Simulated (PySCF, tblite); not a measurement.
**C4H5NS: dynamics, then NMR shifts and electronic excitations on frames**

Aim: move C4H5NS (`Nc1ccsc1`) away from its starting geometry and see how NMR shifts and electronic excitations follow the geometry.

Computed with tblite 0.8.0 and PySCF 2.14.0, with density-fitted response routines of our own, on a single molecule in the gas phase. Atoms are numbered from 0 throughout.

## Step 1: The molecule as given

11 atoms, charge 0, multiplicity 1; geometry from: GFN2-xTB.

Bonds of the start (Å): N0–C1 1.39, C1–C2 1.42, C2–C3 1.35, C3–S4 1.72, S4–C5 1.72, C5–C1 1.36, N0–H6 1.01, N0–H7 1.01, C2–H8 1.08, C3–H9 1.07, C5–H10 1.07.

## Step 2: Thermal motion with GFN2-xTB

What the job is given:

```
{"job": {"kind": "md", "xc": "GFN2-xTB", "basis": "xTB", "temperature": 200, "steps": 2000, "every": 50, "frames": 5}, "charge": 0, "multiplicity": 1}
N     -1.764173    -0.488840     0.138324
C     -0.470912     0.006116     0.063373
C      0.667938    -0.829502    -0.119852
C      1.833874    -0.142085    -0.077370
S      1.589765     1.537095     0.189314
C     -0.118950     1.312909     0.233424
H     -2.486856     0.199203    -0.007736
H     -1.917119    -1.337769    -0.384438
H      0.599892    -1.892192    -0.271464
H      2.831436    -0.518120    -0.186172
H     -0.759471     2.155855     0.396635
```

Method: GFN2-xTB Langevin dynamics, gas phase.

Started as:

```console
$ OMP_NUM_THREADS=1 python probes_run.py task.json out
```

One launch serves the whole session: the jobs run in the order shown.

What it wrote:

```text
t/fs     T/K      E/eV
    0.0   175.5   -469.43654
   25.0    76.8   -469.18865
   50.0   115.2   -469.25719
   75.0    88.7   -469.24305
  100.0   190.9   -469.32638
  125.0   153.9   -469.30183
  150.0   151.2   -469.25203
  175.0   160.9   -469.21757
  200.0   152.2   -469.19010
  225.0   227.5   -469.24416
  250.0   176.6   -469.22327
  275.0   186.1   -469.19578
  300.0   217.3   -469.25855
  325.0   214.7   -469.13618
  350.0   271.0   -469.17883
  375.0   309.7   -469.16608
  400.0   243.1   -469.14811
  425.0   245.2   -469.21159
  450.0   208.9   -469.18207
  475.0   235.5   -469.22432
  500.0   168.4   -469.23530
  525.0   170.7   -469.18971
  550.0   158.3   -469.22499
  575.0   131.3   -469.23594
  600.0   166.6   -469.26383
  625.0   169.9   -469.16238
  650.0   196.4   -469.17342
  675.0   196.2   -469.20523
  700.0   176.9   -469.18777
  725.0   197.2   -469.18639
  750.0   224.5   -469.27168
  775.0   258.7   -469.24761
  800.0   208.5   -469.15598
  825.0   265.2   -469.31276
  850.0   229.7   -469.21868
  875.0   167.0   -469.08787
  900.0   210.4   -469.23528
  925.0   149.8   -469.26865
  950.0   193.6   -469.32515
  975.0   209.9   -469.30846
 1000.0   146.8   -469.24464
```

Distance from the start (root mean square after alignment): 0 fs 0.00 Å, 200 fs 0.13 Å, 400 fs 0.07 Å, 600 fs 0.12 Å, 800 fs 0.10 Å, 1000 fs 0.08 Å.

Positions (Å) and forces (eV/Å) at 1000 fs:

```xyz
11

N    -1.819   -0.497    0.157    1.512   -0.370    0.303
C    -0.438   -0.251    0.025   -1.054   -1.110   -0.731
C     0.402   -1.287   -0.524   -0.594    0.021    0.768
C     1.687   -0.921   -0.554    0.767    0.716   -0.393
S     1.901    0.750   -0.132   -0.179   -0.031    0.521
C     0.222    0.896    0.311   -0.095   -0.414   -0.121
H    -2.377    0.300    0.335   -0.533    0.558   -0.025
H    -2.171   -1.186   -0.483   -0.155    0.101   -0.022
H     0.069   -2.295   -0.695   -0.131    0.078   -0.156
H     2.543   -1.470   -0.900   -0.065    0.038    0.018
H    -0.275    1.702    0.812    0.527    0.411   -0.161
```

## Step 3: Shielding tensors: 250 fs, PBE0/pcSseg-1

What the job is given:

```
{"job": {"kind": "nmr", "xc": "PBE0", "basis": "pcSseg-1", "pop": false}, "charge": 0, "multiplicity": 1}
N     -1.741100    -0.980000     0.060700
C     -0.526400    -0.360100     0.077400
C      0.656500    -1.085500    -0.237600
C      1.739500    -0.306100    -0.048500
S      1.386400     1.297900     0.309300
C     -0.297300     0.975900     0.232500
H     -2.641900    -0.508400     0.076200
H     -1.742000    -1.985800    -0.032800
H      0.701900    -2.138000    -0.420100
H      2.775900    -0.673400    -0.070400
H     -1.024300     1.718800     0.458100
```

With the program's defaults for keys left out, this is: GIAO PBE0/pcSseg-1 NMR shielding, non-relativistic, gas phase.

What it wrote:

```text
coarse grid: 10136 points
cycle   1  E = -607.8502029646  dE =  1.231e+00  |g| = 3.868e-01  |ddm| = 3.386e+00
cycle   2  E = -607.8373516677  dE =  1.285e-02  |g| = 4.517e-01  |ddm| = 8.014e-01
cycle   3  E = -607.8864678127  dE = -4.912e-02  |g| = 7.772e-02  |ddm| = 5.072e-01
cycle   4  E = -607.8880546117  dE = -1.587e-03  |g| = 3.362e-02  |ddm| = 1.410e-01
cycle   5  E = -607.8883282589  dE = -2.736e-04  |g| = 8.521e-03  |ddm| = 3.370e-02
cycle   6  E = -607.8883448137  dE = -1.655e-05  |g| = 2.615e-03  |ddm| = 1.042e-02
cycle   7  E = -607.8883461647  dE = -1.351e-06  |g| = 9.304e-04  |ddm| = 2.864e-03
final grid: 94432 points
cycle   8  E = -607.9235211739  dE = -1.816e-05  |g| = 9.549e-03  |ddm| = 2.924e-02
cycle   9  E = -607.9234885652  dE =  3.261e-05  |g| = 1.451e-02  |ddm| = 2.380e-02
cycle  10  E = -607.9235424987  dE = -5.393e-05  |g| = 1.884e-03  |ddm| = 1.700e-02
cycle  11  E = -607.9235434607  dE = -9.620e-07  |g| = 2.548e-04  |ddm| = 2.075e-03
cycle  12  E = -607.9235434759  dE = -1.517e-08  |g| = 9.492e-05  |ddm| = 4.145e-04
cycle  13  E = -607.9235434778  dE = -1.922e-09  |g| = 4.817e-05  |ddm| = 1.397e-04
cycle  14  E = -607.9235434783  dE = -5.477e-10  |g| = 1.098e-05  |ddm| = 4.741e-05
converged SCF energy = -607.9235434783

GIAO shielding tensors (ppm)
atom      isotropic    diamagn.    paramagn.     s11        s22        s33       span
  0 N      201.910     318.066    -116.155    159.500    183.915    262.316    102.815
  1 C       36.607     250.653    -214.046    -38.841     23.238    125.424    164.265
  2 C       65.782     252.989    -187.207    -10.031     66.718    140.660    150.692
  3 C       54.562     259.179    -204.617    -37.683     50.655    150.714    188.397
  4 S      341.706    1055.693    -713.988    196.273    376.451    452.393    256.120
  5 C       93.796     255.959    -162.163     31.416    103.958    146.014    114.598
  6 H       27.745      30.932      -3.187     20.734     25.883     36.616     15.882
  7 H       28.058      31.204      -3.146     20.278     27.172     36.723     16.445
  8 H       25.355      31.914      -6.560     22.428     25.622     28.016      5.588
  9 H       24.610      29.317      -4.707     21.595     24.654     27.581      5.986
 10 H       26.394      31.894      -5.500     22.506     27.578     29.099      6.594
```

Wall time 8.2 s (1 thread of Arm Neoverse V2, shared host); peak memory 0.64 GiB.

The references, computed at this level on geometries of the same kind, shield at (ppm): 1H TMS 31.72, 13C TMS 186.9, 15N NH3 267.7, 33S CS2 504. Their shielding less the atom's gives the shift. The references are single molecules in the gas phase, so shifts against H2O, NH3, PH3, H3PO4 or CFCl3 are not on the usual liquid scales and can be off by tens of ppm. Each atom is listed at this fixed geometry, with no averaging over motion; a spectrum would average atoms that exchange fast.

| atoms | environment | σ (ppm) | δ (ppm) |
| --- | --- | --- | --- |
| C1 | aromatic carbon bearing nitrogen | 36.6 | 150.3 |
| C3 | aromatic CH next to the ring sulfur | 54.6 | 132.4 |
| C2 | aromatic CH | 65.8 | 121.1 |
| C5 | aromatic CH next to the ring sulfur | 93.8 | 93.1 |
| H9 | hydrogen on an aromatic CH next to the ring sulfur | 24.61 | 7.11 |
| H8 | hydrogen on an aromatic CH | 25.35 | 6.36 |
| H10 | hydrogen on an aromatic CH next to the ring sulfur | 26.39 | 5.32 |
| H6 | hydrogen on an aniline-type nitrogen | 27.74 | 3.97 |
| H7 | hydrogen on an aniline-type nitrogen | 28.06 | 3.66 |
| N0 | aniline-type nitrogen | 201.9 | 65.8 |
| S4 | aromatic ring sulfur | 342 | 162 |

Ring of atoms C1, C2, C3, S4, C5: NICS(0) -12.5, NICS(1) -10.1, NICS(1)zz -23.9 ppm (means of both faces).

## Step 4: Ultraviolet spectrum: 250 fs, PBE0/def2-SVPD

Same as in step 3 but for these lines:

```diff
@@ -1,2 +1,2 @@
-{"job": {"kind": "nmr", "xc": "PBE0", "basis": "pcSseg-1", "pop": false}, "charge": 0, "multiplicity": 1}
+{"job": {"kind": "uv", "xc": "PBE0", "basis": "def2-SVPD", "nstates": 5, "ntriplets": 0}, "charge": 0, "multiplicity": 1}
 N     -1.741100    -0.980000     0.060700
```

Method: TDDFT PBE0/def2-SVPD, vertical, gas phase, core orbitals frozen in the response.

What it wrote:

```text
coarse grid: 10136 points
cycle   1  E = -607.6135690734  dE =  1.173e+00  |g| = 3.717e-01  |ddm| = 6.630e+00
cycle   2  E = -607.5962349310  dE =  1.733e-02  |g| = 4.540e-01  |ddm| = 1.895e+00
cycle   3  E = -607.6488099537  dE = -5.258e-02  |g| = 7.719e-02  |ddm| = 1.187e+00
cycle   4  E = -607.6504330217  dE = -1.623e-03  |g| = 3.369e-02  |ddm| = 2.596e-01
cycle   5  E = -607.6507222066  dE = -2.892e-04  |g| = 8.627e-03  |ddm| = 7.753e-02
cycle   6  E = -607.6507402382  dE = -1.803e-05  |g| = 2.590e-03  |ddm| = 1.997e-02
cycle   7  E = -607.6507417302  dE = -1.492e-06  |g| = 7.982e-04  |ddm| = 5.512e-03
final grid: 94432 points
cycle   8  E = -607.7124079238  dE = -1.789e-05  |g| = 9.572e-03  |ddm| = 1.379e-01
cycle   9  E = -607.7123697537  dE =  3.817e-05  |g| = 1.495e-02  |ddm| = 4.702e-02
cycle  10  E = -607.7124311054  dE = -6.135e-05  |g| = 1.888e-03  |ddm| = 3.511e-02
cycle  11  E = -607.7124320818  dE = -9.764e-07  |g| = 2.603e-04  |ddm| = 3.974e-03
cycle  12  E = -607.7124320985  dE = -1.675e-08  |g| = 9.645e-05  |ddm| = 1.024e-03
cycle  13  E = -607.7124321005  dE = -1.995e-09  |g| = 5.108e-05  |ddm| = 3.289e-04
cycle  14  E = -607.7124321012  dE = -6.521e-10  |g| = 1.153e-05  |ddm| = 1.066e-04
converged SCF energy = -607.7124321012

Static polarisability (au): isotropic 71.944, principal 47.491 74.830 93.510

Singlet excitations
state   eV       nm        f      main configurations
  1   4.7922    258.7   0.06750   H->L 0.90
  2   4.9079    252.6   0.00759   H->L+1 0.93
  3   5.4175    228.9   0.00870   H->L+2 0.90
  4   5.7823    214.4   0.00203   H->L+3 0.90
  5   6.0008    206.6   0.01920   H-1->L 0.46, H->L+4 0.41
```

Wall time 12 s (1 thread of Arm Neoverse V2, shared host); peak memory 0.73 GiB.

Frontier orbitals and where they lie:

| orbital | eV | atoms |
| --- | --- | --- |
| HOMO−3 | -9.71 | S4 62 %, C5 12 %, C3 10 % |
| HOMO−2 | -8.99 | N0 35 %, S4 23 %, C1 13 % |
| HOMO−1 | -6.84 | C2 28 %, S4 22 %, C3 21 % |
| HOMO | -5.60 | N0 26 %, C5 22 %, S4 17 % |
| LUMO | -0.02 | C3 26 %, S4 22 %, C2 17 % |
| LUMO+1 | 0.55 | S4 32 %, H7 14 %, N0 12 % |
| LUMO+2 | 0.97 | S4 47 %, C2 10 %, H9 9 % |

With each of the 5 states as a Gaussian band of 0.4 eV half-width at 1/e, the curve within the window shown has maxima at 258 nm (ε 3,100), 209 nm (ε 900) L/(mol cm). Beyond the last state computed it falls off for lack of states. The curve at chosen wavelengths:

```tsv
nm	ε (L/mol/cm)
197	461
201	684
205	843
209	895
213	853
217	771
221	705
224	692
228	747
232	906
236	1185
240	1574
244	2031
248	2480
252	2836
256	3029
260	3027
264	2842
268	2517
271	2217
275	1792
279	1383
283	1023
287	728
291	501
295	333
```

Further results of this job:

| property | computed |
| --- | --- |
| dipole moment (D) | 2.25 |
| polarisability (Å³) | 10.66 |
| HOMO–LUMO gap (eV) | 5.59 |
| −ε(HOMO) (eV) | 5.60 |

## Step 5: Shielding tensors: 425 fs, PBE0/pcSseg-1

What the job is given:

```
{"job": {"kind": "nmr", "xc": "PBE0", "basis": "pcSseg-1", "pop": false}, "charge": 0, "multiplicity": 1}
N     -1.484000    -1.443700    -0.054600
C     -0.303600    -0.741100     0.095300
C      0.920400    -1.403600    -0.265500
C      1.973100    -0.553800    -0.027500
S      1.461600     1.004000     0.600400
C     -0.204500     0.541200     0.564900
H     -2.318500    -0.920700     0.078200
H     -1.496600    -2.005800    -0.920700
H      1.017400    -2.353400    -0.747100
H      3.023100    -0.787600    -0.000400
H     -1.012100     1.178800     0.965200
```

With the program's defaults for keys left out, this is: GIAO PBE0/pcSseg-1 NMR shielding, non-relativistic, gas phase.

What it wrote:

```text
coarse grid: 10136 points
cycle   1  E = -607.8555374378  dE =  1.041e+00  |g| = 3.610e-01  |ddm| = 3.306e+00
cycle   2  E = -607.8463528652  dE =  9.185e-03  |g| = 4.154e-01  |ddm| = 7.213e-01
cycle   3  E = -607.8860726363  dE = -3.972e-02  |g| = 8.555e-02  |ddm| = 4.601e-01
cycle   4  E = -607.8879974899  dE = -1.925e-03  |g| = 3.485e-02  |ddm| = 1.408e-01
cycle   5  E = -607.8882947868  dE = -2.973e-04  |g| = 8.322e-03  |ddm| = 3.426e-02
cycle   6  E = -607.8883103098  dE = -1.552e-05  |g| = 3.054e-03  |ddm| = 1.087e-02
cycle   7  E = -607.8883122048  dE = -1.895e-06  |g| = 1.237e-03  |ddm| = 3.624e-03
final grid: 94432 points
cycle   8  E = -607.9239030078  dE = -1.195e-05  |g| = 9.921e-03  |ddm| = 2.841e-02
cycle   9  E = -607.9238610732  dE =  4.193e-05  |g| = 1.575e-02  |ddm| = 2.552e-02
cycle  10  E = -607.9239265803  dE = -6.551e-05  |g| = 2.135e-03  |ddm| = 1.823e-02
cycle  11  E = -607.9239278238  dE = -1.244e-06  |g| = 2.595e-04  |ddm| = 2.226e-03
cycle  12  E = -607.9239278405  dE = -1.670e-08  |g| = 9.932e-05  |ddm| = 4.359e-04
cycle  13  E = -607.9239278427  dE = -2.134e-09  |g| = 4.430e-05  |ddm| = 1.293e-04
cycle  14  E = -607.9239278431  dE = -4.525e-10  |g| = 1.358e-05  |ddm| = 4.464e-05
converged SCF energy = -607.9239278431

GIAO shielding tensors (ppm)
atom      isotropic    diamagn.    paramagn.     s11        s22        s33       span
  0 N      196.265     316.943    -120.678    147.000    189.741    252.055    105.055
  1 C       32.950     251.576    -218.626    -38.366     20.039    117.177    155.543
  2 C       58.154     252.753    -194.599    -26.719     56.712    144.470    171.190
  3 C       39.027     259.155    -220.128    -54.588     32.868    138.801    193.389
  4 S      285.293    1055.468    -770.174    131.443    338.489    385.947    254.504
  5 C       83.945     256.377    -172.432     13.875     94.279    143.680    129.806
  6 H       28.793      32.817      -4.024     21.857     27.757     36.766     14.909
  7 H       27.975      30.278      -2.303     20.551     27.154     36.220     15.669
  8 H       24.691      31.167      -6.476     22.341     24.305     27.426      5.085
  9 H       24.272      29.999      -5.728     22.024     24.055     26.736      4.712
 10 H       24.989      30.881      -5.892     21.435     26.065     27.467      6.031
```

Run time: 7.9 s. Hardware: 1 thread of Arm Neoverse V2, shared host; peak memory 0.68 GiB.

In short: δ C1 154.0, C3 147.9, C2 128.8, C5 103.0, H9 7.45, H8 7.03 ppm.

## Step 6: Ultraviolet spectrum: 425 fs, PBE0/def2-SVPD

Same as in step 5 but for these lines:

```diff
@@ -1,2 +1,2 @@
-{"job": {"kind": "nmr", "xc": "PBE0", "basis": "pcSseg-1", "pop": false}, "charge": 0, "multiplicity": 1}
+{"job": {"kind": "uv", "xc": "PBE0", "basis": "def2-SVPD", "nstates": 5, "ntriplets": 0}, "charge": 0, "multiplicity": 1}
 N     -1.484000    -1.443700    -0.054600
```

Level: TDDFT PBE0/def2-SVPD, vertical, gas phase, core orbitals frozen in the response.

What it wrote:

```text
coarse grid: 10136 points
cycle   1  E = -607.6188330844  dE =  9.832e-01  |g| = 3.448e-01  |ddm| = 6.328e+00
cycle   2  E = -607.6061272317  dE =  1.271e-02  |g| = 4.153e-01  |ddm| = 2.213e+00
cycle   3  E = -607.6483214654  dE = -4.219e-02  |g| = 8.374e-02  |ddm| = 1.266e+00
cycle   4  E = -607.6502492504  dE = -1.928e-03  |g| = 3.353e-02  |ddm| = 2.493e-01
cycle   5  E = -607.6505365596  dE = -2.873e-04  |g| = 8.263e-03  |ddm| = 7.606e-02
cycle   6  E = -607.6505530758  dE = -1.652e-05  |g| = 2.929e-03  |ddm| = 1.941e-02
cycle   7  E = -607.6505550545  dE = -1.979e-06  |g| = 1.069e-03  |ddm| = 6.952e-03
final grid: 94432 points
cycle   8  E = -607.7126493429  dE = -1.124e-05  |g| = 9.814e-03  |ddm| = 1.058e-01
cycle   9  E = -607.7126031704  dE =  4.617e-05  |g| = 1.588e-02  |ddm| = 5.486e-02
cycle  10  E = -607.7126739958  dE = -7.083e-05  |g| = 2.110e-03  |ddm| = 3.787e-02
cycle  11  E = -607.7126752288  dE = -1.233e-06  |g| = 2.644e-04  |ddm| = 4.284e-03
cycle  12  E = -607.7126752473  dE = -1.853e-08  |g| = 1.004e-04  |ddm| = 1.064e-03
cycle  13  E = -607.7126752496  dE = -2.271e-09  |g| = 4.614e-05  |ddm| = 3.072e-04
cycle  14  E = -607.7126752501  dE = -5.282e-10  |g| = 1.324e-05  |ddm| = 9.445e-05
converged SCF energy = -607.7126752501

Static polarisability (au): isotropic 73.010, principal 48.332 76.899 93.800

Singlet excitations
state   eV       nm        f      main configurations
  1   4.6360    267.4   0.06320   H->L 0.93
  2   4.9848    248.7   0.00577   H->L+1 0.95
  3   5.5078    225.1   0.00722   H->L+2 0.91
  4   5.8976    210.2   0.02133   H-1->L 0.39, H->L+3 0.38, H->L+4 0.16
  5   5.9099    209.8   0.01863   H->L+3 0.56, H-1->L 0.29
```

It took 12 s on 1 thread of Arm Neoverse V2, shared host; peak memory 0.73 GiB.

This run: HOMO -5.80 eV, LUMO -0.35 eV; lowest singlet 4.64 eV.

## Step 7: Nuclear shieldings: 625 fs, PBE0/pcSseg-1

What the job is given:

```
{"job": {"kind": "nmr", "xc": "PBE0", "basis": "pcSseg-1", "pop": false}, "charge": 0, "multiplicity": 1}
N     -1.158100    -1.670400     0.098000
C     -0.048600    -0.886000     0.147600
C      1.120300    -1.267400    -0.588600
C      2.143000    -0.387100    -0.387100
S      1.806900     0.694400     0.916200
C      0.203100     0.099300     1.043800
H     -1.894500    -1.305200     0.699000
H     -1.548200    -2.025700    -0.772800
H      1.085600    -2.032100    -1.404000
H      3.021100    -0.302100    -1.015200
H     -0.509400     0.466400     1.790300
```

Level: GIAO PBE0/pcSseg-1 NMR shielding, non-relativistic, gas phase.

What it wrote:

```text
coarse grid: 10136 points
cycle   1  E = -607.8511537782  dE =  1.130e+00  |g| = 3.756e-01  |ddm| = 3.332e+00
cycle   2  E = -607.8376069863  dE =  1.355e-02  |g| = 4.451e-01  |ddm| = 7.802e-01
cycle   3  E = -607.8847081439  dE = -4.710e-02  |g| = 8.650e-02  |ddm| = 5.064e-01
cycle   4  E = -607.8866724671  dE = -1.964e-03  |g| = 3.534e-02  |ddm| = 1.468e-01
cycle   5  E = -607.8869791768  dE = -3.067e-04  |g| = 7.839e-03  |ddm| = 3.478e-02
cycle   6  E = -607.8869933193  dE = -1.414e-05  |g| = 2.760e-03  |ddm| = 1.078e-02
cycle   7  E = -607.8869948361  dE = -1.517e-06  |g| = 8.629e-04  |ddm| = 2.787e-03
final grid: 94432 points
cycle   8  E = -607.9223883057  dE = -1.368e-05  |g| = 9.395e-03  |ddm| = 2.811e-02
cycle   9  E = -607.9223561219  dE =  3.218e-05  |g| = 1.433e-02  |ddm| = 2.343e-02
cycle  10  E = -607.9224091603  dE = -5.304e-05  |g| = 1.895e-03  |ddm| = 1.657e-02
cycle  11  E = -607.9224101344  dE = -9.742e-07  |g| = 2.373e-04  |ddm| = 2.052e-03
cycle  12  E = -607.9224101477  dE = -1.328e-08  |g| = 8.537e-05  |ddm| = 3.810e-04
cycle  13  E = -607.9224101493  dE = -1.540e-09  |g| = 4.038e-05  |ddm| = 1.184e-04
cycle  14  E = -607.9224101496  dE = -3.611e-10  |g| = 1.185e-05  |ddm| = 4.166e-05
converged SCF energy = -607.9224101496

GIAO shielding tensors (ppm)
atom      isotropic    diamagn.    paramagn.     s11        s22        s33       span
  0 N      202.400     316.332    -113.932    161.308    188.991    256.902     95.595
  1 C       36.845     250.699    -213.854    -33.060     18.382    125.211    158.271
  2 C       55.270     253.237    -197.967    -23.331     52.311    136.829    160.160
  3 C       48.343     260.365    -212.023    -44.061     45.495    143.595    187.655
  4 S      326.077    1055.564    -729.487    187.452    381.170    409.608    222.155
  5 C       87.029     256.999    -169.970     20.961     96.622    143.505    122.544
  6 H       28.360      31.645      -3.285     20.338     28.115     36.626     16.288
  7 H       28.044      30.852      -2.808     21.273     25.980     36.879     15.606
  8 H       24.326      29.827      -5.501     21.295     24.991     26.692      5.397
  9 H       24.407      29.748      -5.341     21.922     24.676     26.623      4.701
 10 H       25.606      31.189      -5.584     21.992     26.622     28.204      6.212
```

Run time: 8 s. Hardware: 1 thread of Arm Neoverse V2, shared host; peak memory 0.68 GiB.

This run: δ C1 150.1, C3 138.6, C2 131.7, C5 99.9, H8 7.39, H9 7.31 ppm.

## Step 8: TDDFT and polarisability: 625 fs, PBE0/def2-SVPD

Same as in step 7 but for these lines:

```diff
@@ -1,2 +1,2 @@
-{"job": {"kind": "nmr", "xc": "PBE0", "basis": "pcSseg-1", "pop": false}, "charge": 0, "multiplicity": 1}
+{"job": {"kind": "uv", "xc": "PBE0", "basis": "def2-SVPD", "nstates": 5, "ntriplets": 0}, "charge": 0, "multiplicity": 1}
 N     -1.158100    -1.670400     0.098000
```

Method: TDDFT PBE0/def2-SVPD, vertical, gas phase, core orbitals frozen in the response.

What it wrote:

```text
coarse grid: 10136 points
cycle   1  E = -607.6141885153  dE =  1.074e+00  |g| = 3.606e-01  |ddm| = 6.185e+00
cycle   2  E = -607.5962362790  dE =  1.795e-02  |g| = 4.487e-01  |ddm| = 2.015e+00
cycle   3  E = -607.6469673766  dE = -5.073e-02  |g| = 8.402e-02  |ddm| = 1.200e+00
cycle   4  E = -607.6488876044  dE = -1.920e-03  |g| = 3.469e-02  |ddm| = 2.543e-01
cycle   5  E = -607.6491974205  dE = -3.098e-04  |g| = 7.859e-03  |ddm| = 8.014e-02
cycle   6  E = -607.6492127174  dE = -1.530e-05  |g| = 2.696e-03  |ddm| = 1.965e-02
cycle   7  E = -607.6492143795  dE = -1.662e-06  |g| = 7.421e-04  |ddm| = 5.607e-03
final grid: 94432 points
cycle   8  E = -607.7110619670  dE = -1.296e-05  |g| = 9.304e-03  |ddm| = 9.866e-02
cycle   9  E = -607.7110259667  dE =  3.600e-05  |g| = 1.450e-02  |ddm| = 4.970e-02
cycle  10  E = -607.7110837717  dE = -5.780e-05  |g| = 1.911e-03  |ddm| = 3.472e-02
cycle  11  E = -607.7110847768  dE = -1.005e-06  |g| = 2.444e-04  |ddm| = 4.049e-03
cycle  12  E = -607.7110847921  dE = -1.536e-08  |g| = 8.299e-05  |ddm| = 9.299e-04
cycle  13  E = -607.7110847936  dE = -1.450e-09  |g| = 4.213e-05  |ddm| = 2.974e-04
cycle  14  E = -607.7110847940  dE = -4.154e-10  |g| = 1.181e-05  |ddm| = 8.932e-05
converged SCF energy = -607.7110847940

Static polarisability (au): isotropic 72.984, principal 47.997 76.388 94.566

Singlet excitations
state   eV       nm        f      main configurations
  1   4.7404    261.5   0.05797   H->L 0.89
  2   5.1059    242.8   0.01095   H->L+1 0.92
  3   5.5389    223.8   0.00617   H->L+2 0.90
  4   5.8752    211.0   0.02528   H-1->L 0.57, H->L+3 0.22
  5   5.9439    208.6   0.02363   H->L+3 0.72, H-1->L 0.16
```

Wall time 12 s (1 thread of Arm Neoverse V2, shared host); peak memory 0.73 GiB.

Key values: HOMO -5.81 eV, LUMO -0.22 eV; lowest singlet 4.74 eV.

(Part 1 of 2 ends here.)
